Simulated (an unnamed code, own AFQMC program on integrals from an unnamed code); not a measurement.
## CH6ClGaOSi, singlet, reference energies and how methods fare

```yaml
atoms:
  - { symbol: C, position_ang: [-1.1430, 1.7627, 0.2701] }
  - { symbol: Ga, position_ang: [0.1872, 0.8977, -0.8538] }
  - { symbol: Cl, position_ang: [1.0544, 1.8330, -2.5815] }
  - { symbol: O, position_ang: [0.8382, -0.7299, -0.5832] }
  - { symbol: Si, position_ang: [0.8292, -2.0883, 0.3541] }
  - { symbol: H, position_ang: [-0.6530, 2.5416, 0.8744] }
  - { symbol: H, position_ang: [-1.9070, 2.2463, -0.3555] }
  - { symbol: H, position_ang: [-1.6194, 1.0359, 0.9428] }
  - { symbol: H, position_ang: [-0.2014, -1.9906, 1.4400] }
  - { symbol: H, position_ang: [2.1648, -2.2799, 0.9956] }
  - { symbol: H, position_ang: [0.5155, -3.2854, -0.4821] }
```

Geometry: a PBE0/def2-SVP stationary point, not shown to be a minimum. Basis def2-SVP. Noble-gas cores (and the filled d shells of Ga–Kr and In–Xe) are frozen. Integrals, coupled cluster, full CI and functionals: unnamed code; the random walks run on the same integrals in our own AFQMC program. The CISD trial takes its coefficients from CCSD amplitudes. Released means that phaseless walkers are propagated on without the constraint, phases kept. Error bars are statistical, one sigma. No spin–orbit coupling.

Best estimates are CCSD(T) at the basis-set limit (def2-TZVPP/QZVPP) plus the step from CCSD(T) to the highest rung at hand in def2-SVP, named in the table (released AFQMC can keep some 10 meV of bias). Fragments are relaxed and keep their bonds. No zero-point, core-correlation or spin–orbit terms, no scalar relativity below Rb. Where CCSD(T) in the larger sets was too dear, only MP2 was extrapolated. Other levels are in def2-SVP, the functionals in def2-TZVP; a dash marks a level that is missing or breaks spin symmetry for a member.

Cautions: inner d shell frozen; no relativity below Rb; no spin-orbit coupling; CH₆ClGaOSi (singlet): the released value is read at 0.90 1/Eh with a noise of 14 meV, more than in the cases checked (meV from the phaseless value at times in 1/Eh: 10 ± 9 at 0.21, 11 ± 6 at 0.42, 22 ± 11 at 0.63, 33 ± 14 at 0.90); CH₆GaOSi (doublet): the ph-AFQMC/CISD walk drifts between its halves (2.1 errors), the released value is read at 0.90 1/Eh with a noise of 14 meV, more than in the cases checked (meV from the phaseless value at times in 1/Eh: -14 ± 9 at 0.21, -12 ± 7 at 0.42, -16 ± 8 at 0.63, -11 ± 14 at 0.90).

| process | best estimate (eV) | highest rung |
| --- | --- | --- |
| Ga2–Cl3 → CH6GaOSi (doublet) + Cl (doublet) | 4.65 ± 0.02 | released AFQMC |
| to free atoms | 39.00 ± 0.01 | released AFQMC |

Errors against the best estimates in eV, the processes numbered in the order above:

| level | error, 1 | error, 2 |
| --- | --- | --- |
| MP2 | -0.10 | -2.02 |
| CCSD(T) | -0.26 | -2.47 |
| ph-AFQMC/CISD | -0.24 ± 0.01 | -2.40 ± 0.009 |
| CCSD(T)/CBS | 0.02 | -0.03 |
| PBE | -0.21 | -0.52 |
| r2SCAN | -0.13 | -0.22 |
| PBE0 | -0.16 | -0.85 |
| B3LYP | -0.37 | -1.00 |
| wB97M-V | -0.04 | -0.30 |
| B2PLYP | -0.21 | -0.94 |

Cost at the first geometry (cards were shared with other jobs): PBE0/def2-SVP, 8 s on 1 thread of AMD EPYC 7R13 Processor (Zen 3), with other jobs on the host; RCCSD(T)/def2-SVP, 2.9 s on 1 × NVIDIA H100 80GB HBM3 with 1 thread of AMD EPYC 7R13 Processor (Zen 3), on a shared host; CCSD(T)/def2-QZVPP, 82 s on 1 × NVIDIA H100 80GB HBM3 with 1 thread of AMD EPYC 7R13 Processor (Zen 3) (shared host).

Best estimates are given only where the step beyond CCSD(T) is under 0.3 eV and no member's determinant is very poor (T1 over 0.05, or 0.07 for open shells, ⟨S²⟩ too high by 0.3, two states mixed), so the hardest cases are missing from such tables.

The functionals ran in a triple-zeta set and keep a basis error of their own, a few kJ/mol for each bond in atomization energies and more for double hybrids, so close places among them and the extrapolated levels can swap.

Each member of a difference takes its own highest rung, so a best estimate needn't equal the limit plus the step of one row. Released energies are given only where the last usable release times agree within the noise; a slower fall can still hide under it.
